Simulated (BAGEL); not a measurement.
# A workflow on C3H6O (acetone)

Aim: a single-point energy (HF/6-31G*), then the energy (NEVPT2(2,2)/6-31G*), then the energy (CASPT2(2,2)/6-31G*) of C3H6O (acetone). 

The results are computed with BAGEL 1.2.2.

2 further runs of the same task are left out: 2 set aside as unsound or not needed.

### 1 The molecule

C3H6O has 10 atoms, charge 0, and is taken as a singlet. SMILES: `CC(C)=O`. One bond was lengthened or shortened from a relaxed shape.

Bond lengths: C1–C2 1.506 Å, C2–C3 1.280 Å, C2–O4 1.206 Å, C1–H5 1.093 Å, C1–H6 1.094 Å, C1–H7 1.088 Å, C3–H8 1.094 Å, C3–H9 1.088 Å, C3–H10 1.093 Å. Some angles: C1–C2–C3 116.4°, C1–C2–O4 121.8°, C3–C2–O4 121.8°, C2–C1–H5 110.6°, C2–C1–H6 109.7°, C2–C1–H7 110.1°, C2–C3–H8 109.7°, C2–C3–H9 110.1°, C2–C3–H10 110.6°, H5–C1–H6 106.8°.

### 2 A single-point energy at HF/6-31G(d) (density fitting with svp-jkfit, spherical functions) (run 1)

hf.json

```json
{ "bagel" : [

{
  "title" : "molecule",
  "basis" : "6-31gs.json",
  "df_basis" : "svp-jkfit",
  "angstrom" : true,
  "geometry" : [
    { "atom" : "C", "xyz" : [   -0.759436,    0.706789,   -0.425876 ] },
    { "atom" : "C", "xyz" : [    0.502064,   -0.090211,   -0.220976 ] },
    { "atom" : "C", "xyz" : [    0.525100,   -0.866200,    0.797100 ] },
    { "atom" : "O", "xyz" : [    1.439064,   -0.002111,   -0.974476 ] },
    { "atom" : "H", "xyz" : [   -1.633236,    0.049589,   -0.431676 ] },
    { "atom" : "H", "xyz" : [   -0.894436,    1.403889,    0.406624 ] },
    { "atom" : "H", "xyz" : [   -0.703736,    1.262489,   -1.359976 ] },
    { "atom" : "H", "xyz" : [   -0.233900,   -1.646100,    0.683600 ] },
    { "atom" : "H", "xyz" : [    1.506700,   -1.325600,    0.895800 ] },
    { "atom" : "H", "xyz" : [    0.276100,   -0.314000,    1.707400 ] }
  ]
},
{
  "title" : "hf"
},
{
  "title" : "print",
  "file" : "orbitals.molden",
  "orbitals" : true
}

]}
```

The basis set 6-31G* is read from a file made from the Basis Set Exchange's data (not shown).

Command:

```
BAGEL_NUM_THREADS=1 BAGEL hf.json > hf.out
```

Output:

```text
* using 1 threads per process

  ===============================================================
  ===============================================================

  *** Geometry ***

  { "atom" : "C", "xyz" : [     -1.435126,      1.335638,     -0.804789 ] },
  { "atom" : "C", "xyz" : [      0.948763,     -0.170474,     -0.417584 ] },
  { "atom" : "C", "xyz" : [      0.992295,     -1.636881,      1.506301 ] },
[... 6 lines of this table left out ...]
  { "atom" : "H", "xyz" : [      0.521753,     -0.593374,      3.226518 ] },

  Number of auxiliary basis functions:      410

  Since a DF basis is specified, we compute 2- and 3-index integrals:
    o Being stored without compression. Storage requirement is 0.015 GB

  Number of basis functions:       68
  Number of electrons      :       32

    * METHOD: MOLECULE                             0.16

  *** RHF ***

  === Nuclear Repulsion ===
   124.9977669741

      * DIIS with orbital gradients will be used.

  === RHF iteration (6-31gs.json) ===
      0       -191.69019030          0.02314172           0.03
      1       -191.83246340          0.01600486           0.03
      2       -191.90994018          0.00291343           0.03
[... 11 lines of this table left out ...]
     14       -191.91404441          0.00000001           0.03
    * SCF iteration converged.

    * Permanent dipole moment:
           (    0.994123,     0.153703,    -0.869371) a.u.

    * METHOD: HF                                   0.52

    * METHOD: PRINT                                0.01

  ===============================================================
```

Wall time 0.8 s (1 thread of Arm Neoverse V1, shared host); peak memory 0.15 GiB.

### 3 A single-point energy at NEVPT2(2,2)/6-31G(d) (density fitting with svp-jkfit, spherical functions) (run 2)

job.json

```json
{ "bagel": [

{
  "title": "molecule",
  "basis": "6-31gs.json",
  "df_basis": "svp-jkfit",
  "angstrom": true,
  "geometry": [
    { "atom": "C", "xyz": [   -0.759436,    0.706789,   -0.425876 ] },
    { "atom": "C", "xyz": [    0.502064,   -0.090211,   -0.220976 ] },
    { "atom": "C", "xyz": [    0.525100,   -0.866200,    0.797100 ] },
    { "atom": "O", "xyz": [    1.439064,   -0.002111,   -0.974476 ] },
    { "atom": "H", "xyz": [   -1.633236,    0.049589,   -0.431676 ] },
    { "atom": "H", "xyz": [   -0.894436,    1.403889,    0.406624 ] },
    { "atom": "H", "xyz": [   -0.703736,    1.262489,   -1.359976 ] },
    { "atom": "H", "xyz": [   -0.233900,   -1.646100,    0.683600 ] },
    { "atom": "H", "xyz": [    1.506700,   -1.325600,    0.895800 ] },
    { "atom": "H", "xyz": [    0.276100,   -0.314000,    1.707400 ] }
  ]
},
{
  "title": "hf",
  "charge": 0
},
{
  "title": "casscf",
  "nstate": 1,
  "nact": 2,
  "nclosed": 15,
  "charge": 0,
  "active": [6, 25],
  "maxiter": 200,
  "natocc": true
},
{
  "title": "nevpt2",
  "nstate": 1,
  "nact": 2,
  "nclosed": 15,
  "charge": 0,
  "active": [6, 25],
  "maxiter": 200,
  "natocc": true,
  "ncore": 4
},
{
  "title": "print",
  "file": "orbitals.molden",
  "orbitals": true
}

]}
```

The basis set 6-31G* is read from a file made from the Basis Set Exchange's data (not shown).

Command:

```
BAGEL_NUM_THREADS=1 BAGEL job.json > job.out
```

Output:

```text
* using 1 threads per process

  ===============================================================
  ===============================================================

  *** Geometry ***

  { "atom" : "C", "xyz" : [     -1.435126,      1.335638,     -0.804789 ] },
  { "atom" : "C", "xyz" : [      0.948763,     -0.170474,     -0.417584 ] },
  { "atom" : "C", "xyz" : [      0.992295,     -1.636881,      1.506301 ] },
[... 6 lines of this table left out ...]
  { "atom" : "H", "xyz" : [      0.521753,     -0.593374,      3.226518 ] },

[... 23 lines left out ...]
    * SCF iteration converged.
[... 1 line left out ...]
    * Permanent dipole moment:
[... 27 lines left out ...]
    * Second-order optimization converged. *
[... 9 lines left out ...]
     * ci vector, state   0, <S^2> = 0.0000
[... 3 lines left out ...]
    * METHOD: CASSCF                               1.65

    * freezing 4 orbitals

  === DF-NEVPT2 calculation ===

    * 3-index integral transformation done
    * assembly done

      NEVPT2 correlation energy:   -0.5398645219      0.12

          (+0)     -0.4610465737
          (+0)'    -0.0223938137
          (+1)     -0.0064445392
          (+1)'    -0.0000000000
          (+2)     -0.0002156558
          (-1)     -0.0407813539
          (-1)'     0.0000000000
          (-2)     -0.0089825856

      NEVPT2 total energy:       -192.4635571436

    * METHOD: NEVPT2                               0.18

    * METHOD: PRINT                                0.01

  ===============================================================
```

Wall time 2.6 s (1 thread of Arm Neoverse V1, shared host); peak memory 0.15 GiB.

### 4 A single-point energy at CASPT2(2,2)/6-31G(d) (density fitting with svp-jkfit, spherical functions) (run 3)

job.json

```json
{ "bagel": [

{
  "title": "molecule",
  "basis": "6-31gs.json",
  "df_basis": "svp-jkfit",
  "angstrom": "true",
  "geometry": [
    { "atom": "C", "xyz": [      -0.759436,       0.706789,      -0.425876 ] },
    { "atom": "C", "xyz": [       0.502064,      -0.090211,      -0.220976 ] },
    { "atom": "C", "xyz": [       0.525100,      -0.866200,       0.797100 ] },
    { "atom": "O", "xyz": [       1.439064,      -0.002111,      -0.974476 ] },
    { "atom": "H", "xyz": [      -1.633236,       0.049589,      -0.431676 ] },
    { "atom": "H", "xyz": [      -0.894436,       1.403889,       0.406624 ] },
    { "atom": "H", "xyz": [      -0.703736,       1.262489,      -1.359976 ] },
    { "atom": "H", "xyz": [      -0.233900,      -1.646100,       0.683600 ] },
    { "atom": "H", "xyz": [       1.506700,      -1.325600,       0.895800 ] },
    { "atom": "H", "xyz": [       0.276100,      -0.314000,       1.707400 ] }
  ]
},

{ "title": "hf" },

{ "title": "casscf", "nstate": 1, "nact": 2, "nclosed": 15, "active": [6, 25], "maxiter": 200, "natocc": "true" },

{ "title": "print", "file": "orbitals.molden", "orbitals": "true" },

{ "title": "smith", "method": "caspt2", "ms": "true", "xms": "true", "sssr": "true", "shift": 0.2, "shift_imag": "true", "ncore": 4 }

]}
```

The basis set 6-31G* is read from a file made from the Basis Set Exchange's data (not shown).

Command:

```
BAGEL_NUM_THREADS=1 BAGEL job.json > job.out
```

Output:

```text
* using 1 threads per process

  ===============================================================
  ===============================================================

  *** Geometry ***

  { "atom" : "C", "xyz" : [     -1.435126,      1.335638,     -0.804789 ] },
  { "atom" : "C", "xyz" : [      0.948763,     -0.170474,     -0.417584 ] },
  { "atom" : "C", "xyz" : [      0.992295,     -1.636881,      1.506301 ] },
[... 6 lines of this table left out ...]
  { "atom" : "H", "xyz" : [      0.521753,     -0.593374,      3.226518 ] },

[... 25 lines left out ...]
    * Permanent dipole moment:
[... 37 lines left out ...]
     * ci vector, state   0, <S^2> = 0.0000
[... 21 lines left out ...]
       #      aibj      arbs      arbi      airj      risj      airs      arst      rist         Etot      error   time
[... 10 lines left out ...]
      ------------------------------------------------------------------------------------------------------------------

    * CASPT2 energy : state  0     -192.4702725498
        w/o shift correction       -192.4678042856
        reference weight              0.8534355912

    * METHOD: SMITH                                0.57

  ===============================================================
```

Wall time 3.3 s (1 thread of Arm Neoverse V1, shared host); peak memory 0.15 GiB.

### 5 Results

| quantity | value |
| --- | --- |
| run 1, HF/6-31G*: total energy | -191.91404 Eh |
| run 1, HF/6-31G*: dipole moment | 3.38 D |
| run 1, HF/6-31G*: HOMO energy | -11.29 eV |
| run 1, HF/6-31G*: LUMO energy | 4.38 eV |
| run 1, HF/6-31G*: HOMO–LUMO gap | 15.66 eV |
| run 2, NEVPT2(2,2)/6-31G*: total energy | -192.46356 Eh |
| run 3, CASPT2(2,2)/6-31G*: total energy | -192.47027 Eh |
